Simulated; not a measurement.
C3H7FO2 can be A, `CCOC(O)F`, or B, `CCC(O)(O)F`.

Program: an electronic-structure code. Geometries: PBE0-D4/def2-TZVP. ΔE: electronic, gas phase. CBS: MP2 limit from def2 TZ/QZ plus the TZ coupled-cluster correction, frozen cores. Functionals use def2-TZVPP. B3LYP here is the variant with VWN-RPA as its local correlation; programs differ in this. One conformer a species, not always the lowest.

(1) Which is lower in electronic energy at CCSD(T)/CBS, and by how much? (Estimate.)

(2) Give E(B) − E(A) in kcal/mol with CCSD(T)/def2-TZVPP, HF/def2-TZVPP, B3LYP-D4, PBE0-D4, B3LYP, CCSD/def2-TZVPP, B2PLYP. (Estimate.)

Largest T1 diagnostic: 0.011.

Results:

(1) The program gave: B, by 14.8 kcal/mol.

(2) Computed: CCSD(T)/def2-TZVPP -14.1, HF/def2-TZVPP -12.0, B3LYP-D4 -12.3, PBE0-D4 -13.8, B3LYP -11.9, CCSD/def2-TZVPP -14.1, B2PLYP -13.0. None reverses the order clearly.

From PBE to PBE0 (25 % exact exchange), in def2-TZVPP and without D4, E(B) − E(A) moves by −1.0 kcal/mol. In def2-TZVPP, CCSD(T) changes the Hartree–Fock value by −2.1 kcal/mol (the triples alone add −0.1 kcal/mol) and MP2 changes it by −3.0 kcal/mol.

Wall times of runs on species here (13 atoms): PBE0-D4/def2-TZVPP single point (2 runs), 1.4 to 3.8 s each; PBE0-D4/def2-TZVP relaxation (2 runs), 6 to 18 s each. They ran on one NVIDIA H100 GPU, with 2 threads of AMD EPYC 7R13. The hosts and some GPUs were shared, so the times are rough. The program was a development build.
